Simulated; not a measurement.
H₂Al–MgH, singlet: breathe scan

Starting geometry (PBE0/def2-TZVP stationary point for this spin, not checked as a minimum):

```yaml
atoms:
  - { symbol: Al, position_ang: [0.0000, 0.0000, 1.2766] }
  - { symbol: Mg, position_ang: [0.0000, 0.0000, -1.4644] }
  - { symbol: H, position_ang: [0.0000, 1.3369, 2.1594] }
  - { symbol: H, position_ang: [0.0000, -1.3369, 2.1594] }
  - { symbol: H, position_ang: [0.0000, 0.0000, -3.1801] }
```

From there all distances are scaled together; atoms are numbered as listed. Energies are in kJ/mol, counted from the starting geometry at the same level.

Basis 6-31G. Only valence electrons are correlated (noble-gas cores frozen). R marks a restricted (for open shells ROHF) determinant, U an unrestricted one. Active spaces: valence = (8e, 11o) chosen from the atoms' valence shells. The metal's outer-core shells are frozen, which leaves out core–valence correlation.

Unrestricted rows (U) aren't spin-pure: their determinants' ⟨S²⟩ exceeds S(S+1) by up to 1.95, so they mix in states of higher spin. Coupled cluster chose its determinant by a search with trial CCSD, here up to 1.10 eV above the lowest Hartree–Fock solution of its kind. Runs in a small pair space aren't shown, since their orbitals change along the scan. A value is left out where its run failed or describes another state than the reference as far as symmetry and spin tell, or, spin-broken singlets apart, can't be checked.

Full CI is exact within this basis and frozen core; it isn't the basis-set limit. The frozen core follows each run's orbitals, which can shift R against U totals by a few meV.

```json
{"scale of all distances": "0.893", "full CI": "122.8", "unpaired electrons (full CI)": "0.03", "error UHF": "-10.8", "error UCCSD": "-0.8", "error UCCSDT(Q)": "0.0", "error RCCSDTQ": "0.0", "error CASSCF (valence space)": "2.0", "error NEVPT2 (valence space)": "1.0"}
{"scale of all distances": "1.000", "full CI": "0.0", "unpaired electrons (full CI)": "0.05", "error UHF": "0.0", "error UCCSD": "0.0", "error UCCSDT(Q)": "0.0", "error RCCSDTQ": "0.0", "error CASSCF (valence space)": "0.0", "error NEVPT2 (valence space)": "0.0"}
{"scale of all distances": "1.132", "full CI": "46.5", "unpaired electrons (full CI)": "0.10", "error UHF": "28.3", "error UCCSD": "2.3", "error UCCSDT(Q)": "0.1", "error RCCSDTQ": "0.0", "error CASSCF (valence space)": "-3.5", "error NEVPT2 (valence space)": "-1.8"}
{"scale of all distances": "1.315", "full CI": "236.6", "unpaired electrons (full CI)": "0.39", "error UHF": "76.4", "error UCCSD": "16.2", "error UCCSDT(Q)": "0.6", "error RCCSDTQ": "0.0", "error CASSCF (valence space)": "-7.1", "error NEVPT2 (valence space)": "-3.5"}
{"scale of all distances": "1.526", "full CI": "433.8", "unpaired electrons (full CI)": "1.71", "error UHF": "48.6", "error UCCSD": "15.5*", "error UCCSDT(Q)": "6.8", "error RCCSDTQ": "-0.5*", "error CASSCF (valence space)": "-7.8", "error NEVPT2 (valence space)": "-3.6"}
{"scale of all distances": "1.785", "full CI": "547.5", "unpaired electrons (full CI)": "2.60", "error UHF": "16.3", "error UCCSD": "3.1", "error UCCSDT(Q)": "0.6", "error RCCSDTQ": "-1.9*", "error CASSCF (valence space)": "-9.7", "error NEVPT2 (valence space)": "-3.3"}
{"scale of all distances": "1.995", "full CI": "593.0", "unpaired electrons (full CI)": "2.92", "error UHF": "-4.9", "error UCCSD": "1.9", "error UCCSDT(Q)": "0.0", "error RCCSDTQ": "-1.7*", "error CASSCF (valence space)": "-12.4", "error NEVPT2 (valence space)": "-3.1"}
{"scale of all distances": "2.408", "full CI": "638.8", "unpaired electrons (full CI)": "3.63", "error UHF": "-35.7", "error UCCSD": "1.0", "error UCCSDT(Q)": "-0.1", "error RCCSDTQ": "-1.7*", "error CASSCF (valence space)": "–", "error NEVPT2 (valence space)": "–"}
```

An asterisk marks runs whose energy the program itself flagged as in doubt.

Unpaired electrons are Σ n²(2−n)² over natural occupations. Errors are those of relative energies. In total energy the starting point itself misses full CI by: UHF 214.3, UCCSD 4.7, UCCSDT(Q) 0.1, RCCSDTQ 0.0, CASSCF (valence space) 43.3, NEVPT2 (valence space) 14.5 kJ/mol.

Spread of the error over the points with a reference, to 2.408 (largest less smallest): RCCSDTQ 1.9, NEVPT2 (valence space) 4.6 (7 of 8 points), UCCSDT(Q) 6.9, CASSCF (valence space) 14.4 (7 of 8 points), UCCSD 17.0, UHF 112.1 kJ/mol.

Going outwards, the relative energy of UCCSD first misses by more than 4.2 kJ/mol (1 kcal/mol) at 1.315.

UCCSD is close again at 2.408 (1.0 kJ/mol) but misses by 16.2 kJ/mol at 1.315, where its determinant is a mixture of spins (⟨S²⟩ 0.74). At 2.408 it is as mixed or more (⟨S²⟩ 1.95), which costs little once the spin states have come together.

Cost: 172 timed runs behind this (inputs of 5 atoms) took 0.3 s to 10 min of wall time each (median 3.6 s), on one thread of Arm Neoverse V1. Among them: PBE0/6-31G (12 runs), 0.69 to 11 s each; CCSD(T)/6-31G (13 runs), 0.3 to 11 s each; PBE/6-31G (8 runs), 0.75 to 11 s each; CCSDT(Q)/6-31G (12 runs), 1.1 to 19 s each; CCSDTQ/6-31G (8 runs), 10 to 50 s each. Launch command: `dft run in.yaml --threads 1 --pin off --events-out ev --progress --plain --max-ram 2393MiB`. Each time covers all that its run computed. The hosts were shared with other jobs. The program was a development build.
